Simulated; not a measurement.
System: CH8O2Si2 (charge 0, singlet). 
Geometry from a B3LYP-D3(BJ)/def2-TZVP optimisation:
```xyz
13

Si     1.7815    -1.0026     0.4465
O      0.4793    -0.2456     1.1420
C      0.0199     1.0224     0.7533
O     -0.4641     1.0298    -0.5642
Si    -1.7976     0.1745    -1.0567
H      1.4384    -1.5932    -0.8660
H      2.8836    -0.0261     0.2652
H      2.1754    -2.0703     1.3862
H     -0.7714     1.2987     1.4559
H      0.8308     1.7551     0.7941
H     -2.2008     0.7657    -2.3474
H     -1.4940    -1.2622    -1.2378
H     -2.8780     0.3183    -0.0500
```
Charge 0, spin multiplicity 1.


Wanted: enthalpy of formation at 298 K (from the atomisation energy, B3LYP-D3(BJ)/def2-TZVP harmonic zero-point and thermal terms from the program, and the atoms' enthalpies of formation in the G2/97 table, which holds older values for B and Si; no spin-orbit terms, and no core term in the frozen-core levels), in kJ/mol. Correlated levels leave the core frozen unless marked. Open shells are spin-unrestricted. No spin-orbit coupling. Non-relativistic. The coupled-cluster limit lacks core correlation, which all-electron functionals hold. Basis-set limits of correlation are two-point, X^-3; Hartree-Fock from the larger set.

| level | program | enthalpy of formation at 298 K (kJ/mol) |
|---|---|---|
| HF/6-31G* | unnamed code | 784.7 |
| B3LYP-D4/def2-TZVPD | unnamed code + dftd4 | -477.6 |
| PBE0-D3(BJ)/def2-TZVPD | unnamed code + dftd3 | -428.9 |
| BHLYP-D4/def2-TZVPD | unnamed code + dftd4 | -373.3 |
| r2SCANh-D4/def2-TZVPD | unnamed code + dftd4 | -450.9 |
| wB97X/def2-TZVPD | unnamed code | -481.5 |
| B2PLYP-D4/def2-TZVPD | unnamed code + dftd4 | -435.5 |

Estimate the value at CCSD(T)/CBS(cc-pV(T+d)Z,cc-pV(Q+d)Z) as computed with an electronic-structure code.

-502.5 kJ/mol
